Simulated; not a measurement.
`FC1(F)CCC1`, charge 0, multiplicity 1.

Problem. Give a relaxed structure at PBE0-D4/def2-TZVP. (Estimate.)

Solution. Computed: 
Z-matrix (Å, degrees):
```
C
F 1 1.360
C 1 1.524 2 112.2
C 1 1.524 2 112.2 3 -100.9
F 1 1.352 2 106.5 3 129.5
C 3 1.547 1 87.6 2 -98.9
H 3 1.090 1 110.5 2 147.8
H 3 1.089 1 115.9 2 21.8
H 4 1.089 1 115.9 2 -21.8
H 4 1.090 1 110.5 2 -147.8
H 6 1.089 3 116.5 1 -134.9
H 6 1.090 3 112.2 1 98.4
```
Point group Cs.
This is one stationary point; other conformers may exist.

Wall times of runs on this molecule (12 atoms): PBE0-D4/def2-TZVP relaxation, 15 s; PBE0-D4/def2-TZVP vibrational analysis, 2.9 min. They ran on 4 threads (processor not recorded). The program was a development build.
